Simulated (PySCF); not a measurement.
C$_{2}$H$_{5}$S (SMILES [CH2]SC), doublet, at a GFN2-xTB geometry.

The PySCF input:
```python
from pyscf import gto, scf, dft

mol = gto.Mole()
mol.atom = '''
    C     0.00596101    1.31810472   -0.60732876
    S    -0.17114785    0.11511586    0.58372680
    C     0.22202030   -1.37363243   -0.38519703
    H     0.71061926    1.15790413   -1.39965789
    H    -0.22649668    2.31627681   -0.29702164
    H     0.13226791   -2.22530445    0.28055238
    H    -0.48349098   -1.45937936   -1.20603518
    H     1.23757816   -1.29818465   -0.76231178
'''
mol.basis = 'sto-3g'
mol.spin = 1
mol.verbose = 4
mol.build()

mf = dft.ROKS(mol)
mf.xc = 'm062x'
mf.kernel()
```

Q: What does this run give for the dipole moment, number of basis functions, nuclear repulsion energy, total energy, Mulliken (on the basis functions themselves) charges in atom order, <S^2>?

A: 
- dipole moment: 0.95 D
- number of basis functions: 24
- nuclear repulsion energy: 104.3403 Eh
- total energy: -12843.3922 eV
- Mulliken (on the basis functions themselves) charges in atom order: C1 -0.30, S2 0.22, C3 -0.30, H4 0.06, H5 0.06, H6 0.09, H7 0.09, H8 0.08
- <S^2>: 0.750

These values belong to the state on which the SCF converged, which isn't shown to be the lowest.
